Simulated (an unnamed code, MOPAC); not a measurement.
Reaction (SMILES): C1=CC1 -> [C-]1=CC1 + H+

Wanted: gas-phase deprotonation energy (enthalpy at 298 K), in kcal/mol. Set-up: frozen cores in correlated levels; spin-orbit terms left out; LANL2DZ all-electron up to Ne; dispersion terms only where a functional's name holds one; non-relativistic. CBS(X,Y): correlation extrapolated as X^-3; Hartree-Fock from the larger set. The bracket is a focal-point correction in the basis named. Ab initio and DFT rows: single points at B3LYP-D3(BJ) geometries (unnamed code), with unscaled harmonic terms from B3LYP/6-31G* at its own minima. Semi-empirical rows: MOPAC heats of formation at their own minima for 298 K, the proton's as measured. Sets without +, aug- or the D of def2-TZVPD hold no diffuse functions, which anions need.

```csv
species,coefficient,"E at B3LYP/LANL2DZ (unnamed code), Eh","E at PBE/def2-TZVPD (unnamed code), Eh","H(298 K) - E, kcal/mol","heat of formation at MNDO (MOPAC), kcal/mol"
C1=CC1,-1,-116.58816,-116.50381,37.98,68.27
[C-]1=CC1,+1,-115.94356,-115.87923,28.83,109.64
H+,+1,0.00000,0.00000,1.48,365.69
```

Coupled cluster (unnamed code) is a level with limits of its own, used here on species with T1 under 0.025 (0.045 for open shells) and stable references: RI-MP2/CBS(aug-cc-pVTZ,aug-cc-pVQZ)+[CCSD(T)-MP2]/aug-cc-pVTZ. Value to compare with, RI-MP2/CBS(aug-cc-pVTZ,aug-cc-pVQZ)+[CCSD(T)-MP2]/aug-cc-pVTZ (unnamed code): 385.7 kcal/mol. 1 Eh = 627.5095 kcal/mol.

Task: Work the quantity out at each level, and compare with RI-MP2/CBS(aug-cc-pVTZ,aug-cc-pVQZ)+[CCSD(T)-MP2]/aug-cc-pVTZ (unnamed code).

Result: 
- B3LYP/LANL2DZ: the sum of coefficient times E is 0.64460 Eh, or 404.49 kcal/mol; the thermal terms add -7.67. Result: 396.8 kcal/mol. Its difference against RI-MP2/CBS(aug-cc-pVTZ,aug-cc-pVQZ)+[CCSD(T)-MP2]/aug-cc-pVTZ (unnamed code) is 11.1 kcal/mol.
- PBE/def2-TZVPD: the sum of coefficient times E is 0.62458 Eh, or 391.93 kcal/mol; the thermal terms add -7.67. Result: 384.3 kcal/mol. Its difference against RI-MP2/CBS(aug-cc-pVTZ,aug-cc-pVQZ)+[CCSD(T)-MP2]/aug-cc-pVTZ (unnamed code) is -1.4 kcal/mol.
- MNDO: the sum of coefficient times heat of formation is 407.06 kcal/mol; it needs no thermal term. Its difference against RI-MP2/CBS(aug-cc-pVTZ,aug-cc-pVQZ)+[CCSD(T)-MP2]/aug-cc-pVTZ (unnamed code) is 21.4 kcal/mol.
